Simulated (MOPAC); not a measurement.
**PM6-D3H4 run of C2H3FO (SMILES FC1CO1)**

Aim: the adiabatic ionisation energy of C2H3FO at PM6-D3H4, from 2 runs. 

The results are computed with MOPAC 23.2.5.

3 further runs of the same task are left out: 3 set aside as unsound or not needed.

### 1 Starting point

The species is C2H3FO (7 atoms), meant as a singlet with charge 0. SMILES: `FC1CO1`. All atoms were displaced at random from a relaxed shape. The run starts from this shape.

Bond lengths: F1–C2 1.367 Å, C2–C3 1.434 Å, C2–O4 1.373 Å, C3–O4 1.455 Å, C2–H5 1.103 Å, C3–H6 1.069 Å, C3–H7 1.083 Å. Some angles: F1–C2–C3 120.2°, F1–C2–O4 114.5°, C3–C2–O4 62.4°, C2–C3–O4 56.7°, C2–O4–C3 60.9°, F1–C2–H5 108.5°, C3–C2–H5 125.6°, O4–C2–H5 117.8°, C2–C3–H6 121.3°, C2–C3–H7 117.5°.

### 2 A geometry optimisation at PM6-D3H4

Contents of input.mop:

```
PM6-D3H4 EF DISP GNORM=0.05 MULLIK PRECISE CYCLES=300 AUX(PRECISION=6) T=10M THREADS=1
optimise of C2H3FO
FC1CO1
F -1.226135 1 -1.270456 1 -0.056134 1
C -0.605473 1 -0.067396 1 -0.246426 1
C 0.681537 1 0.181453 1 0.335497 1
O 0.487906 1 -0.114750 1 -1.075661 1
H -1.374837 1 0.695212 1 -0.453109 1
H 1.004162 1 1.174507 1 0.566534 1
H 1.143137 1 -0.624996 1 0.891616 1
```

Started as:

```bash
$ mopac input.mop
```

input.out:

```text
MOPAC v23.2.5
PM6-D3H4 CALCULATION RESULTS
[...]
 *  GNORM      - EXIT WHEN GRADIENT NORM DROPS BELOW 0.050
[...]
           Empirical Formula: C2 H3 O F  =     7 atoms
      MOLECULAR POINT GROUP   :   C1
[...]
 CYCLE:     1 TIME:   0.004 TIME LEFT: 10.00M  GRAD.:   153.060 HEAT: -53.37091
[...]
 CYCLE:    22 TIME:   0.000 TIME LEFT: 10.00M  GRAD.:     0.030 HEAT: -58.85087
[...]
     SCF FIELD WAS ACHIEVED
[...]
                              SUM =        -58.85087 KCAL/MOL = FINAL HEAT OF FORMATION
          TOTAL ENERGY            =      -1047.03021 EV
          ELECTRONIC ENERGY       =      -2610.12573 EV
          CORE-CORE REPULSION     =       1563.09551 EV
          COSMO AREA              =         87.22 SQUARE ANGSTROMS
          COSMO VOLUME            =         69.93 CUBIC ANGSTROMS
          GRADIENT NORM           =          0.03042          =       0.01150 PER ATOM
          IONIZATION POTENTIAL    =         10.988178 EV
          HOMO LUMO ENERGIES (EV) =        -10.988  1.331
          NO. OF FILLED LEVELS    =         12
          MOLECULAR WEIGHT        =         62.0435         POINT GROUP:  C1
[...]
                             CARTESIAN COORDINATES
   1    F       -1.199214519    -1.268116154    -0.072483075
   2    C       -0.670048998    -0.044572592    -0.240113455
   3    C        0.692505398     0.171890178     0.355175289
   4    O        0.493565722    -0.133853464    -1.074878494
   5    H       -1.423949098     0.707026097    -0.464798222
   6    H        1.050544195     1.190364314     0.539277064
   7    H        1.191497108    -0.632490321     0.908703184
           Empirical Formula: C2 H3 O F  =     7 atoms
      MOLECULAR POINT GROUP   :   C1
[...]
              NET ATOMIC CHARGES AND DIPOLE CONTRIBUTIONS
  ATOM NO.   TYPE          CHARGE      No. of ELECS.   s-Pop       p-Pop
    1          F          -0.170285        7.1703     1.97057     5.19971
    2          C           0.208848        3.7912     1.12941     2.66175
    3          C          -0.159767        4.1598     1.12478     3.03499
    4          O          -0.388148        6.3881     1.90838     4.47976
    5          H           0.166141        0.8339     0.83386
    6          H           0.166254        0.8337     0.83375
    7          H           0.176957        0.8230     0.82304
 DIPOLE           X         Y         Z       TOTAL
 POINT-CHG.    -0.428     2.087     2.382     3.196
 HYBRID         0.202    -0.325    -0.536     0.659
 SUM           -0.225     1.762     1.846     2.562
[...]
 * JOB ENDED NORMALLY *
[...]
```

Run time: 0.08 s. Hardware: 1 thread of Arm Neoverse V2, shared host.

Steps, from the record of the run:

```csv
step,energy from the first frame kept (eV),largest force (eV/Å)
0,0.0000,5.1413
1,-0.0739,2.9771
2,-0.1467,1.6740
3,-0.1989,1.7156
4,-0.2167,1.0700
5,-0.2220,1.0196
6,-0.2317,0.3081
7,-0.2319,0.4067
8,-0.2356,0.1496
9,-0.2363,0.1228
10,-0.2370,0.0524
11,-0.2375,0.0389
12,-0.2375,0.0223
13,-0.2376,0.0125
14,-0.2376,0.0100
15,-0.2376,0.0093
16,-0.2376,0.0065
17,-0.2376,0.0053
18,-0.2376,0.0037
19,-0.2376,0.0024
20,-0.2376,0.0017
21,-0.2376,0.0008
```

After the run. Bond lengths: F1–C2 1.344 Å, C2–C3 1.503 Å, C2–O4 1.435 Å, C3–O4 1.476 Å, C2–H5 1.088 Å, C3–H6 1.095 Å, C3–H7 1.097 Å. Some angles: F1–C2–C3 116.0°, F1–C2–O4 109.6°, C3–C2–O4 60.3°, C2–C3–O4 57.6°, C2–O4–C3 62.1°, F1–C2–H5 112.5°, C3–C2–H5 127.6°, O4–C2–H5 119.0°, C2–C3–H6 119.8°, C2–C3–H7 120.5°.

### 3 The doublet cation: a structure relaxation at PM6-D3H4

Contents of input.mop:

```
PM6-D3H4 DISP CHARGE=1 CYCLES=300 GNORM=0.05 AUX(PRECISION=9) THREADS=1
C2H3FO optimise

F     -1.199215 +1    -1.268116 +1    -0.072483 +1
C     -0.670049 +1    -0.044573 +1    -0.240113 +1
C      0.692505 +1     0.171890 +1     0.355175 +1
O      0.493566 +1    -0.133853 +1    -1.074878 +1
H     -1.423949 +1     0.707026 +1    -0.464798 +1
H      1.050544 +1     1.190364 +1     0.539277 +1
H      1.191497 +1    -0.632490 +1     0.908703 +1
```

Started as:

```bash
$ mopac input.mop
```

input.out:

```text
MOPAC v23.2.5
PM6-D3H4 CALCULATION RESULTS
[...]
 *  GNORM      - EXIT WHEN GRADIENT NORM DROPS BELOW 0.050
[...]
           Empirical Formula: C2 H3 O F  =     7 atoms
      MOLECULAR POINT GROUP   :   C1
[...]
 CYCLE:     1 TIME:   0.004 TIME LEFT:  2.00D  GRAD.:    88.926 HEAT:  182.3452
[...]
 CYCLE:    21 TIME:   0.004 TIME LEFT:  2.00D  GRAD.:     0.041 HEAT:  177.8710
[...]
     SCF FIELD WAS ACHIEVED
[...]
                              SUM =        177.87100 KCAL/MOL = FINAL HEAT OF FORMATION
          TOTAL ENERGY            =      -1036.76806 EV
          ELECTRONIC ENERGY       =      -2585.92536 EV
          CORE-CORE REPULSION     =       1549.15730 EV
          COSMO AREA              =         87.52 SQUARE ANGSTROMS
          COSMO VOLUME            =         70.20 CUBIC ANGSTROMS
          GRADIENT NORM           =          0.04129          =       0.01561 PER ATOM
          IONIZATION POTENTIAL    =         19.040337 EV
          ALPHA SOMO LUMO (EV)    =        -19.506 -6.791
          BETA  SOMO LUMO (EV)    =        -19.040 -9.463
          NO. OF ALPHA ELECTRONS  =         12
          NO. OF BETA  ELECTRONS  =         11
          MOLECULAR WEIGHT        =         62.0435         POINT GROUP:  C1
[...]
                             CARTESIAN COORDINATES
   1    F       -1.208212633    -1.268147222    -0.085625695
   2    C       -0.720969014    -0.048231559    -0.175047006
   3    C        0.670912540     0.167381300     0.315610234
   4    O        0.555615097    -0.144534236    -1.085767628
   5    H       -1.443630153     0.740951396    -0.459970951
   6    H        1.057402288     1.200444367     0.549598082
   7    H        1.246485709    -0.605609803     0.905969566
           Empirical Formula: C2 H3 O F  =     7 atoms
      MOLECULAR POINT GROUP   :   C1
[...]
              NET ATOMIC CHARGES AND DIPOLE CONTRIBUTIONS
  ATOM NO.   TYPE          CHARGE      No. of ELECS.   s-Pop       p-Pop
    1          F          -0.016556        7.0166     1.97105     5.04550
    2          C           0.182011        3.8180     1.19245     2.62554
    3          C          -0.255922        4.2559     1.16227     3.09366
    4          O           0.263875        5.7361     1.93842     3.79771
    5          H           0.244795        0.7552     0.75521
    6          H           0.289698        0.7103     0.71030
    7          H           0.292098        0.7079     0.70790
 DIPOLE           X         Y         Z       TOTAL
 POINT-CHG.     1.936     3.191     0.847     3.827
 HYBRID         0.261    -0.338    -0.500     0.657
 SUM            2.197     2.853     0.347     3.617
[...]
                    (S**2)  =    0.802592
[...]
 * JOB ENDED NORMALLY *
[...]
```

Run time: 0.08 s. Hardware: 1 thread of Arm Neoverse V2, shared host.

Steps, from the record of the run:

```csv
step,energy from the first frame kept (eV),largest force (eV/Å)
0,0.0000,2.5814
1,-0.1301,1.1455
2,-0.1697,1.0645
3,-0.1754,0.8606
4,-0.1874,0.4321
5,-0.1906,0.2215
6,-0.1918,0.0992
7,-0.1927,0.0773
8,-0.1933,0.0519
9,-0.1936,0.0346
10,-0.1937,0.0330
11,-0.1938,0.0232
12,-0.1939,0.0192
13,-0.1939,0.0201
14,-0.1940,0.0158
15,-0.1940,0.0083
16,-0.1940,0.0063
17,-0.1940,0.0049
18,-0.1940,0.0026
19,-0.1940,0.0018
20,-0.1940,0.0009
```

After the run. Bond lengths: F1–C2 1.317 Å, C2–C3 1.491 Å, C3–O4 1.440 Å, C2–H5 1.107 Å, C3–H6 1.128 Å, C3–H7 1.130 Å. Angles: F1–C2–C3 117.2°, C2–C3–O4 64.8°, F1–C2–H5 115.9°, C3–C2–H5 126.2°, C2–C3–H6 121.4°, C2–C3–H7 123.2°, O4–C3–H6 115.3°, O4–C3–H7 113.6°, H6–C3–H7 110.1°. A long bond or contact: C2–O4 1.571 Å.

### 4 Results

Level: PM6-D3H4.

| quantity | value |
| --- | --- |
| run 1, PM6-D3H4: total energy at the end | -38.47765 Eh |
| run 1, PM6-D3H4: dipole moment | 2.56 D |
| run 1, PM6-D3H4: HOMO energy | -10.99 eV |
| run 1, PM6-D3H4: LUMO energy | 1.33 eV |
| run 1, PM6-D3H4: HOMO–LUMO gap | 12.32 eV |
| run 1, PM6-D3H4: dispersion energy | -0.80 kJ/mol |
| run 1, PM6-D3H4: heat of formation | -58.9 kcal/mol |
| doublet cation: total energy at the end | -38.10052 Eh |
| doublet cation: HOMO energy (over α and β) | -19.04 eV |
| doublet cation: LUMO energy (over α and β) | -9.46 eV |
| doublet cation: dispersion energy | -0.84 kJ/mol |
| doublet cation: heat of formation | 177.9 kcal/mol |
| doublet cation: ⟨S²⟩ | 0.803 |
| adiabatic ionisation energy (to the doublet cation, no zero-point term) | 10.265 eV |

**Reading.** The adiabatic ionisation energy (to the doublet cation, no zero-point term) is 10.27 eV (990 kJ/mol). The optimisation (run 1, PM6-D3H4) took 21 steps and changed the energy by -0.238 eV. The optimisation (doublet cation) took 20 steps and changed the energy by -0.194 eV.
